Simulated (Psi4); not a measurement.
# SiH4S (sulfanylsilane) at CC2/6-311G(d,p) (ZORA), part 2 of 2

Psi4 1.11. Earlier steps stand in the parts before.

### 3 The distorted shape at the same level

Input file run_ase.py:

```python
import numpy as np
from ase.calculators.psi4 import Psi4
from ase import Atoms

mol = Atoms(['Si', 'S', 'H', 'H', 'H', 'H'], positions=[
    [-0.158904, -0.271994, -0.432061],
    [0.921653, -0.027235, 1.401259],
    [-1.638250, -0.091408, -0.270166],
    [0.072424, -1.638282, -0.884354],
    [0.356917, 0.697321, -1.485199],
    [0.546781, 1.250346, 1.581711],
])
calc = Psi4(atoms=mol, method='cc2', basis='6-311G**', memory='1600MB', num_threads=1, charge=0, multiplicity=1, label='psi4-calc', reference='rhf')
calc.psi4.set_options({'freeze_core': True, 'scf_type': 'pk', 'relativistic': 'zora'})
mol.calc = calc

print(f'energy: {mol.get_potential_energy():.6f} eV')
```

Command:

```sh
$ python run_ase.py
```

psi4-calc.dat:

```text
Relativistic analytic gradients are not implemented yet, re-routing to finite differences.

   => Loading Basis Set <=

    Name: 6-311G**
    Role: ORBITAL
    Keyword: BASIS

         ---------------------------------------------------------
                                   SCF
                              RHF Reference
                        1 Threads,   1525 MiB Core
         ---------------------------------------------------------

  ==> Geometry <==

    Molecular point group: c1
    Full point group: C1

    Geometry (in Angstrom), charge = 0, multiplicity = 1:

       Center              X                  Y                   Z               Mass
    ------------   -----------------  -----------------  -----------------  -----------------
         SI          -0.539555566655    -0.142881865227    -0.926699627031    27.976926534650
         S            0.541001433345     0.101877134773     0.906620372969    31.972071174400
         H           -2.018901566655     0.037704134773    -0.764804627031     1.007825032230
         H           -0.308227566655    -1.509169865227    -1.378992627031     1.007825032230
         H           -0.023734566655     0.826433134773    -1.979837627031     1.007825032230
         H            0.166129433345     1.379458134773     1.087072372969     1.007825032230

  Running in c1 symmetry.

  Rotational constants: A =      2.19628  B =      0.20843  C =      0.20450 [cm^-1]
  Rotational constants: A =  65842.67736  B =   6248.70056  C =   6130.74583 [MHz]
  Nuclear repulsion =   88.948439107325484

  Charge       = 0
  Multiplicity = 1
  Electrons    = 34
  Nalpha       = 17
  Nbeta        = 17

  ==> Algorithm <==

  SCF Algorithm Type is PK.
  DIIS enabled.
  MOM disabled.
  Fractional occupation disabled.
  Guess Type is SAD.
  Energy threshold   = 1.00e-08
  Density threshold  = 1.00e-08
  Integral threshold = 1.00e-12

  ==> Primary Basis <==

  Basis Set: 6-311G**
    Blend: 6-311G**
    Number of shells: 40
    Number of basis functions: 76
    Number of Cartesian functions: 78
    Spherical Harmonics?: true
    Max angular momentum: 2

  ==> Integral Setup <==

  Using in-core PK algorithm.
   Calculation information:
      Number of atoms:                   6
      Number of AO shells:              40
      Number of primitives:             70
      Number of atomic orbitals:        78
      Number of basis functions:        76

      Integral cutoff                 1.00e-12
      Number of threads:                 1

  Performing in-core PK
  Using 8564402 doubles for integral storage.
  We computed 295682 shell quartets total.
  Whereas there are 336610 unique shell quartets.

  ==> DiskJK: Disk-Based J/K Matrices <==

    J tasked:                  Yes
    K tasked:                  Yes
    wK tasked:                  No
    Memory [MiB]:             1144
    Schwarz Cutoff:          1E-12

 OEINTS: Using relativistic (ZORA) kinetic integrals.

        ____  ____  ___  ___
       /_  / / __ \/ _ \/ _ |
        / /_/ /_/ / , _/ __ |
       /___/\____/_/|_/_/ |_|
      ========================

  ==> ZORA Details <==
    Total number of grid points: 1443856
    Total number of batches: 9462
    Using 1 thread(s)

  Minimum eigenvalue in the overlap matrix is 1.0806959443E-02.
  Reciprocal condition number of the overlap matrix is 2.1636853936E-03.
    Using symmetric orthogonalization.

  ==> Pre-Iterations <==

  SCF Guess: Superposition of Atomic Densities via on-the-fly atomic UHF (no occupation information).

   -------------------------
    Irrep   Nso     Nmo
   -------------------------
     A         76      76
   -------------------------
    Total      76      76
   -------------------------

  ==> Iterations <==

                        Total Energy        Delta E     RMS |[F,P]|

   @RHF iter SAD:  -690.89570455749640   -6.90896e+02   0.00000e+00
   @RHF iter   1:  -691.35283182913736   -4.57127e-01   4.51141e-03 DIIS/ADIIS
   @RHF iter   2:  -691.39545688327337   -4.26251e-02   1.46087e-03 DIIS/ADIIS
   @RHF iter   3:  -691.40007277355789   -4.61589e-03   3.00890e-04 DIIS/ADIIS
   @RHF iter   4:  -691.40084683254850   -7.74059e-04   6.82197e-05 DIIS
   @RHF iter   5:  -691.40087289192832   -2.60594e-05   1.41570e-05 DIIS
   @RHF iter   6:  -691.40087447169935   -1.57977e-06   2.87276e-06 DIIS
   @RHF iter   7:  -691.40087455189598   -8.01966e-08   6.22864e-07 DIIS
   @RHF iter   8:  -691.40087455553430   -3.63832e-09   1.61942e-07 DIIS
   @RHF iter   9:  -691.40087455574997   -2.15664e-10   2.89773e-08 DIIS
   @RHF iter  10:  -691.40087455575656   -6.59384e-12   7.18539e-09 DIIS
  Energy and wave function converged.

  ==> Post-Iterations <==

    Orbital Energies [Eh]
    ---------------------

    Doubly Occupied:

       1A    -92.528088     2A    -69.134273     3A     -9.014642
       4A     -6.645510     5A     -6.644756     6A     -6.643020
       7A     -6.183520     8A     -4.262844     9A     -4.262236
      10A     -4.261675    11A     -0.982003    12A     -0.721550
      13A     -0.560987    14A     -0.503045    15A     -0.493962
      16A     -0.452471    17A     -0.379637

    Virtual:

      18A      0.102684    19A      0.127138    20A      0.141500
      21A      0.155497    22A      0.181926    23A      0.233597
      24A      0.246283    25A      0.250363    26A      0.289184
      27A      0.320150    28A      0.349506    29A      0.413583
      30A      0.496037    31A      0.504560    32A      0.541369
      33A      0.611044    34A      0.716752    35A      0.721487
      36A      0.803015    37A      0.868839    38A      0.939442
      39A      1.000178    40A      1.018210    41A      1.079148
      42A      1.126819    43A      1.192894    44A      1.294697
      45A      1.351528    46A      1.361890    47A      1.506815
      48A      1.522222    49A      1.635481    50A      1.638325
      51A      1.699811    52A      1.712044    53A      1.828071
      54A      1.855830    55A      1.863854    56A      1.928279
      57A      1.954436    58A      2.068864    59A      2.159462
      60A      2.347897    61A      2.379195    62A      2.400330
      63A      2.793885    64A      2.879277    65A      2.886081
      66A      2.913647    67A      6.007902    68A      8.335659
      69A     12.126111    70A     12.175159    71A     12.202481
      72A     18.229370    73A     18.296392    74A     18.330702
      75A    141.237125    76A    187.724334

    Final Occupation by Irrep:
              A
    DOCC [    17 ]
    NA   [    17 ]
    NB   [    17 ]

  @RHF Final Energy:  -691.40087455575656

   => Energetics <=

    Nuclear Repulsion Energy =             88.9484391073254841
    One-Electron Energy =               -1133.3501912291189910
    Two-Electron Energy =                 353.0008775660370475
    Total Energy =                       -691.4008745557565589

Computation Completed

Properties will be evaluated at   0.000000,   0.000000,   0.000000 [a0]

Properties computed using the SCF density matrix

 Multipole Moments:

 ------------------------------------------------------------------------------------
     Multipole            Electronic (a.u.)      Nuclear  (a.u.)        Total (a.u.)
 ------------------------------------------------------------------------------------

 L = 1.  Multiply by 2.5417464519 to convert [e a0] to [Debye]
 Dipole X            :          1.6996838           -2.0456082           -0.3459245
 Dipole Y            :         -0.3907204            0.6880749            0.2973545
 Dipole Z            :          2.5141407           -2.8429632           -0.3288224
 Magnitude           :                                                    0.5623235

 ------------------------------------------------------------------------------------

	total time  =         12 seconds =       0.20 minutes
 MINTS: Wrapper to libmints.

   Calculation information:
      Number of threads:                 1
      Number of atoms:                   6
      Number of AO shells:              40
      Number of SO shells:              40
      Number of primitives:             70
      Number of atomic orbitals:        78
      Number of basis functions:        76

      Number of irreps:                  1
      Integral cutoff                 1.00e-12
      Number of functions per irrep: [  76 ]

 OEINTS: Overlap, kinetic, potential, dipole, and quadrupole integrals
         stored in file 35.

      Computing two-electron integrals...done
      Computed 3721627 non-zero two-electron integrals.
        Stored in file 33.

	Wfn Parameters:
	--------------------
	Wavefunction         = CC2
	Number of irreps     = 1
	Number of MOs        = 76
	Number of active MOs = 66
	AO-Basis             = NONE
	Semicanonical        = false
	Reference            = RHF
	Print Level          = 1

	IRREP	# MOs	# FZDC	# DOCC	# SOCC	# VIRT	# FZVR
	-----	-----	------	------	------	------	------
	 A	   76	    10	    7	    0	    59	    0
	Transforming integrals...
	IWL integrals will be deleted.
	(OO|OO)...
	Presorting SO-basis two-electron integrals.
	Sorting File: SO Ints (nn|nn) nbuckets = 1
	Constructing frozen core operators
	Starting first half-transformation.
	Sorting half-transformed integrals.
	First half integral transformation complete.
	Starting second half-transformation.
	Two-electron integral transformation complete.
	(OO|OV)...
	Starting second half-transformation.
	Two-electron integral transformation complete.
	(OO|VV)...
	Starting second half-transformation.
	Two-electron integral transformation complete.
	(OV|OO)...
	Starting first half-transformation.
	Sorting half-transformed integrals.
	First half integral transformation complete.
	Starting second half-transformation.
	Two-electron integral transformation complete.
	(OV|OV)...
	Starting second half-transformation.
	Two-electron integral transformation complete.
	(OV|VV)...
	Starting second half-transformation.
	Two-electron integral transformation complete.
	(VV|OO)...
	Starting first half-transformation.
	Sorting half-transformed integrals.
	First half integral transformation complete.
	Starting second half-transformation.
	Two-electron integral transformation complete.
	(VV|OV)...
	Starting second half-transformation.
	Two-electron integral transformation complete.
	(VV|VV)...
	Starting second half-transformation.
	Two-electron integral transformation complete.
	Frozen core energy     =   -746.57017281951437

	Size of irrep 0 of <ab|cd> integrals:     12.117 (MW) /     96.939 (MB)
	Total:                                    12.117 (MW) /     96.939 (MB)

	Size of irrep 0 of <ia|bc> integrals:      1.438 (MW) /     11.501 (MB)
	Total:                                     1.438 (MW) /     11.501 (MB)

	Size of irrep 0 of tijab amplitudes:       0.171 (MW) /      1.365 (MB)
	Total:                                     0.171 (MW) /      1.365 (MB)

	Nuclear Rep. energy          =     88.94843910732548
	SCF energy                   =   -691.40087455575656
	One-electron energy          =    -59.37097147483524
	Two-electron energy          =     25.59183063126820
	Reference energy             =   -691.40087455575599

	total time  =          2 seconds =       0.03 minutes
            **************************
            *                        *
            *        CCENERGY        *
            *                        *
            **************************

    Nuclear Rep. energy (wfn)     =   88.948439107325484
    SCF energy          (wfn)     = -691.400874555756559
    Reference energy    (file100) = -691.400874555755991

    Input parameters:
    -----------------
    Wave function   =     CC2
    Reference wfn   =     RHF
    Brueckner       =     No
    Memory (Mbytes) =     1600.0
    Maxiter         =     50
    R_Convergence   =     1.0e-07
    E_Convergence   =     1.0e-06
    Restart         =     Yes
    DIIS            =     Yes
    AO Basis        =     NONE
    ABCD            =     NEW
    Cache Level     =     2
    Cache Type      =     LOW
    Print Level     =     1
    Num. of threads =     1
    # Amps to Print =     10
    Print MP2 Amps? =     No
    Analyze T2 Amps =     No
    Print Pair Ener =     No
    Local CC        =     No
    SCS-MP2         =     False
    SCSN-MP2        =     False
    SCS-CCSD        =     False

MP2 correlation energy -0.2417517864916747
                Solving CC Amplitude Equations
                ------------------------------
  Iter             Energy              RMS        T1Diag      D1Diag    New D1Diag    D2Diag
  ----     ---------------------    ---------   ----------  ----------  ----------   --------
     0        -0.241751786491675    0.000e+00    0.000000    0.000000    0.000000    0.119986
     1        -0.241719587903484    2.350e-02    0.006281    0.013068    0.013068    0.119986
     2        -0.243438769844373    7.169e-03    0.007775    0.016367    0.016367    0.121657
     3        -0.243696538880349    2.908e-03    0.008718    0.018704    0.018704    0.121958
     4        -0.243657138262852    6.256e-04    0.008830    0.019040    0.019040    0.122003
     5        -0.243655277144846    1.990e-04    0.008859    0.019158    0.019158    0.122008
     6        -0.243656439042515    4.852e-05    0.008862    0.019173    0.019173    0.122011
     7        -0.243656483344586    1.225e-05    0.008862    0.019176    0.019176    0.122011
     8        -0.243656474774159    3.097e-06    0.008862    0.019176    0.019176    0.122011
     9        -0.243656473857339    6.229e-07    0.008862    0.019176    0.019176    0.122011
    10        -0.243656473477392    2.369e-07    0.008862    0.019176    0.019176    0.122011
    11        -0.243656475406687    6.382e-08    0.008862    0.019176    0.019176    0.122011

    Iterations converged.

    Largest TIA Amplitudes:
              5   0         0.0113880605
              3   3        -0.0096660803
              6   3        -0.0079844509
              2   2         0.0076834760
              4   2         0.0062755166
              6  38         0.0057250808
              1   4         0.0055642420
              5  19         0.0053213535
              2   1         0.0042826274
              2  19        -0.0041699983

    Largest TIjAb Amplitudes:
      6   6   9   9        -0.0257319406
      5   5  10  10        -0.0245867780
      4   4  13  13        -0.0232269629
      6   6  20  20        -0.0224805620
      2   2   1   1        -0.0194750163
      3   3   2   2        -0.0171665140
      3   3   7   7        -0.0171400273
      3   3   3   3        -0.0167695381
      5   5   1   1        -0.0159832719
      2   2  20  20        -0.0156096442

    SCF energy       (wfn)                    = -691.400874555756559
    Reference energy (file100)                = -691.400874555755991

    Opposite-spin MP2 correlation energy      =   -0.196357642270285
    Same-spin MP2 correlation energy          =   -0.045394144221390
    Singles MP2 correlation energy            =   -0.000000000000000
    MP2 correlation energy                    =   -0.241751786491675
      * MP2 total energy                      = -691.642626342247695
    CC2 correlation energy                    =   -0.243656475406687
      * CC2 total energy                      = -691.644531031162728
```

The script printed:

```text
energy: -18820.606326 eV
```

Run time: 19 s. Hardware: 1 thread of Intel Xeon at 2.60GHz (Ice Lake), shared host; peak memory 0.55 GiB.

### 4 Summary of results

The summary covers parts 1 to 2.

At CC2/6-311G** (ZORA), 10 core orbitals frozen:

| quantity | value |
| --- | --- |
| first shape: ground-state or mean-field energy | -691.64574 Eh |
| first shape: HOMO energy (Hartree–Fock orbitals) | -10.31 eV |
| first shape: LUMO energy (Hartree–Fock orbitals) | 2.79 eV |
| first shape: HOMO–LUMO gap (Hartree–Fock orbitals) | 13.10 eV |
| first shape: correlation energy (10 core orbitals frozen) | -243.7 mEh |
| first shape: T1 diagnostic | 0.009 |
| distorted shape: ground-state or mean-field energy | -691.64453 Eh |
| distorted shape: HOMO energy (Hartree–Fock orbitals) | -10.33 eV |
| distorted shape: LUMO energy (Hartree–Fock orbitals) | 2.79 eV |
| distorted shape: HOMO–LUMO gap (Hartree–Fock orbitals) | 13.12 eV |
| distorted shape: correlation energy (10 core orbitals frozen) | -243.7 mEh |
| distorted shape: T1 diagnostic | 0.009 |
| energy change with the atoms displaced | 0.033 eV |

**Reading.** With the atoms displaced the energy rises by 0.03 eV (3.2 kJ/mol). The first shape isn't relaxed at this level, so the change isn't measured from a minimum.
